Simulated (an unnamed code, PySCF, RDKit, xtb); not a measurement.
# [C4H5]+: from the formula to a structure, part 2 of 2

Only the formula [C4H5]+ is given (charge +1). Aim: find the structure of lowest free energy at 298.15 K, then its properties.

xtb, the unnamed code and PySCF; isolated molecules. Earlier steps stand in the parts before.

### Step 10. c560a at CCSD(T)/def2-TZVP

input.yaml

```yaml
crystal:
  periodic: [false, false, false]
  atoms:
    - {symbol: C, position_ang: [-0.550557, -0.632845, -0.156807]}
    - {symbol: C, position_ang: [-0.932227, 0.678706, 0.130758]}
    - {symbol: C, position_ang: [-1.339142, 0.509506, 1.574334]}
    - {symbol: C, position_ang: [-1.506809, -0.801786, 0.845981]}
    - {symbol: H, position_ang: [-0.163414, -1.198168, -1.015973]}
    - {symbol: H, position_ang: [-1.259145, 1.463662, -0.579959]}
    - {symbol: H, position_ang: [-2.237370, 1.037066, 1.944771]}
    - {symbol: H, position_ang: [-0.493321, 0.524896, 2.285672]}
    - {symbol: H, position_ang: [-2.395361, -1.463973, 0.834339]}
basis:
  gaussian: {orbitals: def2-TZVP}
total_charge: 1
correlation: {method: ccsd_t, frozen_orbitals: {C: 1, H: 0}}
```

Command:

```sh
$ dft run input.yaml --threads 2 --pin off --max-ram 4350MiB --events-out events.jsonl --progress --plain --runs-dir runs
```

What it wrote, shortened:

```text
Warning: RAYON_NUM_THREADS=2 ignored (pool sized by the plan → 2); use --threads N
Functional definition: HF
  name "HF"
[...]
1043 factors; integrals over basis functions are off by at most 1.2e-3 eV
[...]
mean field -4193.02033116 eV, -154.0906550390 hartree, gradient 2.4e-6 eV, S^2 0.000000; 0 other end points of the search recorded, 0 dependent functions left out
4 core orbitals not correlated: weight in the atoms' cores, before any rotation towards them, 1.000 or more for the frozen orbitals, at most 0.000 for the correlated occupied ones
reference -4193.02033116 eV, -154.0906550390 hartree; 10, 10 occupied and 140, 140 virtual orbitals, 1043 factors
second order -16.28213137 eV of doubles, -0.00000000 eV of singles
cycle   1  -16.56384749 eV  change   -2.8e-1 eV  update   8.8e-2
[...]
cycle   9  -17.09823598 eV  change   -3.3e-6 eV  update   2.4e-5
perturbative correction -0.84281171 eV, -0.0309727589 hartree
Total energy: -4210.96137884 eV, -154.7499763804 hartree
```

It took 22 s on 2 threads of Intel Xeon at 2.70GHz, shared host; peak memory 1.2 GiB.

### Step 11. Free energies and the winner

Energies in kcal/mol from c173a; G adds the thermal terms to the CCSD(T)/def2-TZVP energy. The columns left of the relaxed level are at the tight-binding geometries.

```
label                 SMILES     spin  GFN2-xTB  HF/STO-3G  r2SCAN-D4/def2-SVP  PBE-D3(BJ)/def2-SVP  HF/def2-TZVP  MP2/def2-TZVP  CCSD(T)/def2-TZVP     G  share at equilibrium     T1
c173a             Cc1c[cH+]1  singlet       0.0        0.0                 0.0                  0.0           0.0            0.0                0.0   0.0               100.0 %  0.010
c560a  [CH+]1[C@@H]2C[C@H]12  singlet       4.3       16.2                11.2                  9.4          17.3            8.9                8.8  11.1               < 0.1 %  0.012
c014a            C=C=C[CH2+]  singlet       5.9       30.7                17.6                 15.8          19.6           20.6               15.7  14.8               < 0.1 %  0.019
```

Lowest found: c173a, `Cc1c[cH+]1`, a singlet of point group Cs. Bond lengths: C1–C2 1.456 Å, C2–C3 1.388 Å, C2–C4 1.388 Å, C3–C4 1.367 Å, C1–H5 1.107 Å, C1–H6 1.116 Å, C1–H7 1.107 Å, C3–H8 1.101 Å, C4–H9 1.101 Å. Some angles: C1–C2–C3 150.5°, C1–C2–C4 150.5°, C3–C2–C4 59.0°, C2–C3–C4 60.5°, C2–C4–C3 60.5°, C2–C1–H5 111.6°, C2–C1–H6 106.8°, C2–C1–H7 111.7°, C2–C3–H8 150.4°, C4–C3–H8 149.1°.

```xyz
9

C    -3.1374    0.2734    0.8731
C    -1.8743    0.8566    0.4433
C    -1.0685    1.3963   -0.5502
C    -0.5722    1.2541    0.7157
H    -3.3165    0.4379    1.9529
H    -3.0534   -0.8292    0.7195
H    -3.9824    0.6249    0.2508
H    -0.9206    1.7182   -1.5925
H     0.2618    1.3793    1.4232
```

### Step 12. Density, orbitals and dipole (PBE0/def2-TZVPD)

input.yaml

```yaml
basis:
  gaussian:
    orbitals: def2-TZVPD
crystal:
  periodic: [false, false, false]
  atoms:
    - symbol: C
      position_ang: [-3.137382, 0.273397, 0.873107]
    - symbol: C
      position_ang: [-1.874298, 0.856644, 0.443302]
    - symbol: C
      position_ang: [-1.068493, 1.396263, -0.550198]
    - symbol: C
      position_ang: [-0.572225, 1.254104, 0.715685]
    - symbol: H
      position_ang: [-3.316476, 0.437927, 1.952897]
    - symbol: H
      position_ang: [-3.053415, -0.829234, 0.719482]
    - symbol: H
      position_ang: [-3.982442, 0.624928, 0.250762]
    - symbol: H
      position_ang: [-0.920598, 1.718193, -1.592511]
    - symbol: H
      position_ang: [0.261810, 1.379258, 1.423250]
total_charge: 1
magnetization:
  spin_polarized: false
  initial_magnetization: 0
hamiltonian:
  xc: {name: PBE0}
output: {forces: true, orbitals: {seedname: orbitals}}
```

Command:

```sh
$ dft run input.yaml --threads 2 --pin off --max-ram 4350MiB --events-out events.jsonl --progress --plain --runs-dir runs
```

What it wrote, shortened:

```text
Warning: RAYON_NUM_THREADS=2 ignored (pool sized by the plan → 2); use --threads N
Functional definition: PBE0
  name "PBE0"
[...]
951 factors; their error is unknown
[...]
mean field -4216.01135191 eV, -154.9355594676 hartree, gradient 2.6e-5 eV, S^2 0.000000; 0 other end points of the search recorded, 0 dependent functions left out
[...]
reference -4216.01137984 eV, -154.9355604939 hartree; 14, 14 occupied and 179, 179 virtual orbitals, 951 factors
Total energy: -4216.01137984 eV, -154.9355604939 hartree
Atom 0 at    -3.137382     0.273397     0.873107 Å, force    -0.300574    -0.269175     0.088316 eV/Å
Atom 1 at    -1.874298     0.856644     0.443302 Å, force     1.058419     0.475366    -0.361674 eV/Å
Atom 2 at    -1.068493     1.396263    -0.550198 Å, force    -0.080124    -0.222667     0.798739 eV/Å
Atom 3 at    -0.572225     1.254104     0.715685 Å, force    -0.612082    -0.071676    -0.560438 eV/Å
Atom 4 at    -3.316476     0.437927     1.952897 Å, force     0.093102    -0.035300    -0.549497 eV/Å
Atom 5 at    -3.053415    -0.829234     0.719482 Å, force    -0.012477     0.522225     0.061837 eV/Å
Atom 6 at    -3.982442     0.624928     0.250762 Å, force     0.435470    -0.131569     0.324617 eV/Å
Atom 7 at    -0.920598     1.718193    -1.592511 Å, force    -0.090663    -0.191321     0.609289 eV/Å
Atom 8 at     0.261810     1.379258     1.423250 Å, force    -0.491071    -0.075883    -0.411190 eV/Å
Dipole moment:     0.236834     0.079065    -0.083771 e Å
```

Run time: 4.5 s. Hardware: 2 threads of Intel Xeon at 2.70GHz, shared host.

### Step 13. Frequencies after a tight-binding relaxation (GFN2-xTB)

start.xyz

```xyz
9
c173a
C     -3.137382     0.273397     0.873107
C     -1.874298     0.856644     0.443302
C     -1.068493     1.396263    -0.550198
C     -0.572225     1.254104     0.715685
H     -3.316476     0.437927     1.952897
H     -3.053415    -0.829234     0.719482
H     -3.982442     0.624928     0.250762
H     -0.920598     1.718193    -1.592511
H      0.261810     1.379258     1.423250
```

Command:

```sh
$ xtb start.xyz --gfn 2 --ohess tight --chrg 1
```

What it wrote, shortened:

```text
* xtb version 6.7.1
[...]
          :  # basis functions                  21          :
[...]
          :  # electrons                        20          :
[...]
          :  Hamiltonian                  GFN2-xTB          :
[...]
          :  net charge                          1          :
          :  unpaired electrons                  0          :
[...]
   *** convergence criteria satisfied after 10 iterations ***
[...]
   *** GEOMETRY OPTIMIZATION CONVERGED AFTER 8 ITERATIONS ***
[...]
   *** convergence criteria satisfied after 3 iterations ***
[...]
         ::                     SUMMARY                     ::
         :::::::::::::::::::::::::::::::::::::::::::::::::::::
         :: total energy             -10.544376739709 Eh    ::
         :: gradient norm              0.000540250764 Eh/a0 ::
         :: HOMO-LUMO gap              4.177467013386 eV    ::
         ::.................................................::
         :: SCC energy               -10.765009020067 Eh    ::
         :: -> isotropic ES            0.113037276837 Eh    ::
         :: -> anisotropic ES         -0.020207896349 Eh    ::
         :: -> anisotropic XC          0.014898550428 Eh    ::
         :: -> dispersion             -0.002962979423 Eh    ::
         :: repulsion energy           0.220632280358 Eh    ::
         :: add. restraining           0.000000000000 Eh    ::
         :: total charge               1.000000000000 e     ::
         :::::::::::::::::::::::::::::::::::::::::::::::::::::
[...]
        10        2.0000           -0.6602842             -17.9672 (HOMO)
        11                         -0.5067652             -13.7898 (LUMO)
[...]
molecular dipole:
                 x           y           z       tot (Debye)
 q only:       -3.305       1.593       0.743
   full:       -3.170       1.631       0.695       9.233
molecular quadrupole (traceless):
[...]
          | TOTAL ENERGY              -10.544376739710 Eh   |
          | TOTAL ENTHALPY            -10.468703520888 Eh   |
          | TOTAL FREE ENERGY         -10.501663788948 Eh   |
          | GRADIENT NORM               0.000540259245 Eh/α |
[...]
```

### Step 14. Electronic excitations (TD-B3LYP/def2-SVPD)

An in-house driver calls PySCF's response routines at TD-B3LYP/def2-SVPD; it has no typed input.

What it wrote:

```text
coarse grid: 7448 points
cycle   1  E = -154.9212516044  dE =  7.592e-01  |g| = 2.142e-01  |ddm| = 4.754e+00
cycle   2  E = -154.9232278698  dE = -1.976e-03  |g| = 2.099e-01  |ddm| = 9.321e-01
cycle   3  E = -154.9348811140  dE = -1.165e-02  |g| = 2.718e-02  |ddm| = 3.148e-01
cycle   4  E = -154.9350538336  dE = -1.727e-04  |g| = 4.184e-03  |ddm| = 4.152e-02
cycle   5  E = -154.9350583101  dE = -4.477e-06  |g| = 8.393e-04  |ddm| = 1.223e-02
final grid: 71696 points
cycle   6  E = -154.9671986528  dE = -1.829e-05  |g| = 3.063e-03  |ddm| = 7.012e-02
cycle   7  E = -154.9671988026  dE = -1.498e-07  |g| = 3.052e-03  |ddm| = 1.002e-02
cycle   8  E = -154.9672011783  dE = -2.376e-06  |g| = 3.171e-04  |ddm| = 4.473e-03
cycle   9  E = -154.9672012016  dE = -2.333e-08  |g| = 9.760e-05  |ddm| = 5.583e-04
cycle  10  E = -154.9672012038  dE = -2.183e-09  |g| = 3.098e-05  |ddm| = 1.787e-04
cycle  11  E = -154.9672012041  dE = -2.581e-10  |g| = 4.222e-06  |ddm| = 5.095e-05
converged SCF energy = -154.9672012041

Static polarisability (au): isotropic 37.639, principal 26.849 37.764 48.303

Singlet excitations
state   eV       nm        f      main configurations
  1   6.6395    186.7   0.00012   H->L 0.96
  2   6.6437    186.6   0.00138   H->L+1 0.94
  3   7.2459    171.1   0.00021   H-2->L 0.94
  4   7.6529    162.0   0.00081   H-2->L+1 0.99
  5   7.9166    156.6   0.03177   H-1->L 0.95
  6   8.1895    151.4   0.31387   H-1->L+1 0.96
  7   9.1137    136.0   0.00209   H-3->L+1 0.98
  8   9.1523    135.5   0.00043   H-3->L 0.97

Triplet excitations (Tamm-Dancoff, eV): 6.2213 6.2293 6.2506
```

The roots found:

```
excited state  energy (eV)  strength
            1        6.639    0.0001
            2        6.644    0.0014
            3        7.246    0.0002
            4        7.653    0.0008
            5        7.917    0.0318
            6        8.190    0.3139
            7        9.114    0.0021
            8        9.152    0.0004
```

### Step 15. NMR shieldings (GIAO PBE0/pcSseg-1)

An in-house driver calls PySCF's response routines at GIAO PBE0/pcSseg-1; it has no typed input.

What it wrote:

```text
coarse grid: 7448 points
cycle   1  E = -154.8213237029  dE =  8.240e-01  |g| = 2.084e-01  |ddm| = 2.584e+00
cycle   2  E = -154.8260418375  dE = -4.718e-03  |g| = 1.847e-01  |ddm| = 6.028e-01
cycle   3  E = -154.8346948576  dE = -8.653e-03  |g| = 2.793e-02  |ddm| = 1.788e-01
cycle   4  E = -154.8348703916  dE = -1.755e-04  |g| = 4.072e-03  |ddm| = 2.690e-02
cycle   5  E = -154.8348738897  dE = -3.498e-06  |g| = 1.893e-03  |ddm| = 6.553e-03
final grid: 71696 points
cycle   6  E = -154.8590611401  dE = -1.417e-05  |g| = 5.390e-03  |ddm| = 2.099e-02
cycle   7  E = -154.8590620349  dE = -8.947e-07  |g| = 5.187e-03  |ddm| = 8.260e-03
cycle   8  E = -154.8590685861  dE = -6.551e-06  |g| = 7.534e-04  |ddm| = 4.187e-03
cycle   9  E = -154.8590687272  dE = -1.412e-07  |g| = 6.456e-05  |ddm| = 6.125e-04
cycle  10  E = -154.8590687282  dE = -9.213e-10  |g| = 2.082e-05  |ddm| = 7.020e-05
converged SCF energy = -154.8590687282

GIAO shielding tensors (ppm)
atom      isotropic    diamagn.    paramagn.     s11        s22        s33       span
  0 C      165.861     249.593     -83.733    141.131    174.749    181.702     40.570
  1 C      -11.131     267.583    -278.714   -169.882    -61.312    197.802    367.684
  2 C        2.808     251.138    -248.330   -116.400    -73.487    198.311    314.711
  3 C        2.798     246.004    -243.206   -116.409    -73.507    198.311    314.720
  4 H       27.129      24.649       2.480     22.828     25.530     33.029     10.201
  5 H       27.702      27.710      -0.008     24.074     24.688     34.343     10.269
  6 H       27.128      23.348       3.779     22.825     25.533     33.026     10.201
  7 H       20.651      29.117      -8.466     17.814     21.357     22.782      4.968
  8 H       20.651      28.221      -7.570     17.813     21.358     22.782      4.970
```

Isotropic shieldings, averaged over atoms that the bond graph makes equivalent (absolute, not shifts):

```
     atoms  shielding (ppm)
        C1            165.9
        C2            -11.1
    C3, C4              2.8
H5, H6, H7            27.32
    H8, H9            20.65
```

### Step 16. One electron fewer at the same geometry (PBE0/def2-TZVPD)

input.yaml

```yaml
crystal:
  periodic: [false, false, false]
  atoms:
    - {symbol: C, position_ang: [-3.137382, 0.273397, 0.873107]}
    - {symbol: C, position_ang: [-1.874298, 0.856644, 0.443302]}
    - {symbol: C, position_ang: [-1.068493, 1.396263, -0.550198]}
    - {symbol: C, position_ang: [-0.572225, 1.254104, 0.715685]}
    - {symbol: H, position_ang: [-3.316476, 0.437927, 1.952897]}
    - {symbol: H, position_ang: [-3.053415, -0.829234, 0.719482]}
    - {symbol: H, position_ang: [-3.982442, 0.624928, 0.250762]}
    - {symbol: H, position_ang: [-0.920598, 1.718193, -1.592511]}
    - {symbol: H, position_ang: [0.261810, 1.379258, 1.423250]}
basis:
  gaussian:
    orbitals: def2-TZVPD
total_charge: 2
magnetization:
  spin_polarized: true
  initial_magnetization: 1
hamiltonian:
  xc: pbe0
```

Command:

```sh
$ dft run input.yaml --threads 2 --pin off --max-ram 4350MiB --events-out events.jsonl --progress --plain --runs-dir runs
```

What it wrote:

```text
Warning: RAYON_NUM_THREADS=2 ignored (pool sized by the plan → 2); use --threads N
[... 2 set-up lines as earlier in the session ...]
  parameter a = 0.25
  parameter kappa = 0.804
  parameter beta = 0.06672455060314922
  exchange = (1 - a)*pbe_x(kappa = kappa, mu = beta*pi^2/3) + a*exact_x
  correlation = pbe_c(beta = beta)
951 factors; their error is unknown
mean field evaluation 1: about -4185.7181 eV, gradient 5.1e1 eV
mean field evaluation 2: about -4186.3348 eV, gradient 4.8e1 eV
mean field evaluation 4: about -4197.7925 eV, gradient 3.5e0 eV
mean field evaluation 8: about -4197.8523 eV, gradient 2.0e-1 eV
mean field evaluation 16: about -4197.8407 eV, gradient 1.8e-3 eV
mean field evaluation 32: about -4197.8229 eV, gradient 1.6e0 eV
mean field -4197.84065078 eV, -154.2677985176 hartree, gradient 1.4e-5 eV, S^2 0.753701; 4 other end points of the search recorded, 0 dependent functions left out
reference -4197.84067712 eV, -154.2677994856 hartree; 14, 13 occupied and 179, 180 virtual orbitals, 951 factors
Total energy: -4197.84067712 eV, -154.2677994856 hartree
```

Wall time 17 s (2 threads of Intel Xeon at 2.70GHz, shared host); peak memory 0.56 GiB.

Difference from the parent: 18.17 eV.

### Step 17. One electron more at the same geometry (PBE0/def2-TZVPD)

input.yaml, as its differences from that of step 16:

```diff
@@ -1 +1,3 @@
+basis:
+  gaussian: {orbitals: def2-TZVPD}
 crystal:
@@ -12,10 +14,4 @@
     - {symbol: H, position_ang: [0.261810, 1.379258, 1.423250]}
-basis:
-  gaussian:
-    orbitals: def2-TZVPD
-total_charge: 2
-magnetization:
-  spin_polarized: true
-  initial_magnetization: 1
-hamiltonian:
-  xc: pbe0
+scf: {lower_state_search: off}
+hamiltonian: {xc: pbe0}
+magnetization: {spin_polarized: true, initial_magnetization: 1}
```

Command:

```sh
$ dft run input.yaml --threads 2 --pin off --max-ram 4350MiB --events-out events.jsonl --progress --plain --runs-dir runs
```

What it wrote, shortened:

```text
Warning: RAYON_NUM_THREADS=2 ignored (pool sized by the plan → 2); use --threads N
[... 2 set-up lines as earlier in the session ...]
[...]
951 factors; their error is unknown
[...]
mean field -4221.01349585 eV, -155.1193848667 hartree, gradient 3.0e-6 eV, S^2 0.776299; 0 other end points of the search recorded, 0 dependent functions left out
reference -4221.01352949 eV, -155.1193861029 hartree; 15, 14 occupied and 178, 179 virtual orbitals, 951 factors
Total energy: -4221.01352949 eV, -155.1193861029 hartree
Checks for a lower state left out: stability, starts, cluster_reference, orbital_swaps, neighbouring_geometries, increment
```

Wall time 9.3 s (2 threads of Intel Xeon at 2.70GHz, shared host).

Parent less the species with the added electron: 5.00 eV.

### Step 18. The triplet at the same geometry (PBE0/def2-TZVPD)

input.yaml, as its differences from that of step 17:

```diff
@@ -1,3 +1,4 @@
 basis:
-  gaussian: {orbitals: def2-TZVPD}
+  gaussian:
+    orbitals: def2-TZVPD
 crystal:
@@ -14,4 +15,7 @@
     - {symbol: H, position_ang: [0.261810, 1.379258, 1.423250]}
-scf: {lower_state_search: off}
-hamiltonian: {xc: pbe0}
-magnetization: {spin_polarized: true, initial_magnetization: 1}
+total_charge: 1
+magnetization:
+  spin_polarized: true
+  initial_magnetization: 2
+hamiltonian:
+  xc: {name: PBE0}
```

Command:

```sh
$ dft run input.yaml --threads 2 --pin off --max-ram 4350MiB --events-out events.jsonl --progress --plain --runs-dir runs
```

What it wrote, shortened:

```text
Warning: RAYON_NUM_THREADS=2 ignored (pool sized by the plan → 2); use --threads N
[... 7 set-up lines as earlier in the session ...]
951 factors; their error is unknown
mean field evaluation 1: about -4198.3616 eV, gradient 4.8e1 eV
mean field evaluation 2: about -4190.0869 eV, gradient 6.0e1 eV
mean field evaluation 4: about -4209.6549 eV, gradient 2.5e0 eV
mean field evaluation 8: about -4209.7055 eV, gradient 1.2e-1 eV
mean field evaluation 16: about -4209.6988 eV, gradient 9.8e-3 eV
mean field evaluation 32: about -4209.4780 eV, gradient 5.0e0 eV
mean field evaluation 64: about -4209.7620 eV, gradient 5.8e-2 eV
mean field -4209.78951999 eV, -154.7069113618 hartree, gradient 1.2e-5 eV, S^2 2.038956; 6 other end points of the search recorded, 0 dependent functions left out
reference -4209.78954927 eV, -154.7069124378 hartree; 15, 13 occupied and 178, 180 virtual orbitals, 951 factors
Total energy: -4209.78954927 eV, -154.7069124378 hartree
```

It took 69 s on 2 threads of Intel Xeon at 2.70GHz, shared host; peak memory 0.58 GiB.

It lies 6.22 eV above the singlet.

### Step 19. Stability of the closed-shell solution (PBE0/def2-SVP)

calc.py

```python
from pyscf import gto, dft

mol = gto.M(
    atom='''
C       -3.137382       0.273397       0.873107
C       -1.874298       0.856644       0.443302
C       -1.068493       1.396263      -0.550198
C       -0.572225       1.254104       0.715685
H       -3.316476       0.437927       1.952897
H       -3.053415      -0.829234       0.719482
H       -3.982442       0.624928       0.250762
H       -0.920598       1.718193      -1.592511
H        0.261810       1.379258       1.423250
''',
    charge=1,
    verbose=3,
    basis='def2-svp',
    max_memory=3100,
)

mf = dft.RKS(mol)
mf.xc = 'pbe0'
mf = mf.density_fit(auxbasis='def2-universal-jkfit')
mf.max_cycle = 100
mf.grids.level = 3
mf.kernel()
if not mf.converged:
    mf = mf.newton().run(mf.mo_coeff, mf.mo_occ)

etot = mf.e_tot
print('E = %.10f Eh' % etot)
mo_i, mo_e, stable_i, stable_e = mf.stability(internal=True, external=True, return_status=True)
print('stable: internal', stable_i, 'external', stable_e)
```

Command:

```sh
$ OMP_NUM_THREADS=2 python calc.py
```

What it wrote:

```text
converged SCF energy = -154.770779803012
E = -154.7707798030 Eh
<class 'pyscf.df.df_jk.DFRKS'> wavefunction is stable in the internal stability analysis
<class 'pyscf.df.df_jk.DFRKS'> wavefunction is stable in the real -> complex stability analysis
<class 'pyscf.df.df_jk.DFRKS'> wavefunction is stable in the RHF/RKS -> UHF/UKS stability analysis
stable: internal True external True
```

### Step 20. Summary of results

This closing draws on all 2 parts.

| quantity | value |
| --- | --- |
| lowest structure found | Cc1c[cH+]1, singlet, Cs |
| next finalist | [CH+]1[C@@H]2C[C@H]12, singlet, 11.1 kcal/mol higher in G |
| share at equilibrium, among the finalists | 100.0 % |
| funnel | 20 starts, 13 minima at GFN2-xTB, 13 screening runs, 3 relaxed, 3 ranked |
| harmonic wavenumbers, lowest and highest (PBE-D3(BJ)/def2-SVP) | 49 and 3208 cm⁻¹ |
| rotational constants, same geometry | 0.849, 0.2191, 0.18 cm⁻¹ |
| HOMO energy (PBE0/def2-TZVPD) | -15.73 eV |
| LUMO energy (PBE0/def2-TZVPD) | -7.18 eV |
| HOMO–LUMO gap (PBE0/def2-TZVPD) | 8.55 eV |
| lowest excitation (TD-B3LYP/def2-SVPD) | 6.64 eV (f = 0.000) |
| lowest triplet excitation, same level, Tamm-Dancoff | 6.22 eV |
| vertical ionisation energy | 18.17 eV |
| vertical recombination energy (electron added) | 5.00 eV |
| vertical triplet less singlet | +6.22 eV |

In words: The search ends on `Cc1c[cH+]1`. Among the finalists first place is clear (11.1 kcal/mol); structures outside the list aren't covered. GFN2-xTB, HF/STO-3G, r2SCAN-D4/def2-SVP, PBE-D3(BJ)/def2-SVP, HF/def2-TZVP and MP2/def2-TZVP already put its bonding pattern lowest among the structures in one piece. The search is not exhaustive (a finite list of starts, one conformer a finalist), so a lower isomer can't be ruled out. Patterns outside the rules of the enumeration were met only by chance.
